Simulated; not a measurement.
hcp Sc

Level of theory: PBE (PAW).

Settings: plane-wave cutoff 500 eV, 18×18×1 k mesh (along the axes of the cell as run), Fermi–Dirac smearing 0.1 eV, scalar-relativistic PAW data made under PBE.

Cell: relaxed at this level.

- surface energy of the (10-11) face: 1.22 J/m²

The slab of 12 atoms is relaxed and unreconstructed.
